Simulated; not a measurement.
# BH7OSi: structure from calculated spectroscopic constants

These gas-phase data were calculated for one isomer of BH7OSi at PBE0-D4/def2-SVP (harmonic, unscaled wavenumbers; equilibrium rotational constants with average atomic masses):

| Quantity | Value |
| --- | --- |
| rotational constants | 22.72, 5.556, 4.945 GHz |
| all wavenumbers above 1500 cm⁻¹ | 3893, 2575, 2516, 2433, 2321, 2293, 2245 |

Candidates:

(1) `[OH2+][BH2-][SiH3]`, a singlet
(2) `[BH3-][SiH2][OH2+]`, a singlet
(3) `[BH3-][OH+][SiH3]`, a singlet

Problem. Which structure fits?

Solution. Candidate (3). 1 mode lies between 3300 and 4000 cm⁻¹, one for each O–H bond, while (1) has 2, (2) has 2.

The same quantities for all candidates:

|  | rotational constants (GHz) | wavenumbers above 1500 cm⁻¹ | E above the lowest, PBE0-D4/def2-SVP (kcal/mol) |
| --- | --- | --- | --- |
| (1) | 21.54, 4.248, 3.847 | 3893, 3799, 2575, 2488, 2204, 2188, 2135, 1614 | 15.4 |
| (2) | 11.82, 7.254, 5.008 | 3846, 3414, 2568, 2433, 2263, 2209, 2184, 1579 | 21.9 |
| (3) | 22.72, 5.556, 4.945 | 3893, 2575, 2516, 2433, 2321, 2293, 2245 | 0.0 |

Harmonic stretches to hydrogen usually lie a few per cent above observed fundamentals. Each candidate is one conformer. Programs: an electronic-structure code.

Time and hardware: 6 timed runs behind this (inputs of 10 atoms) took 9 to 51 s of wall time each (median 32 s), on 2 threads of Arm Neoverse V2. Launch command: `dft run input.yaml --threads 2 --pin off --max-ram 5220MiB --events-out events.jsonl --progress --plain --runs-dir runs`. The hosts were shared with other jobs. The program was a development build.
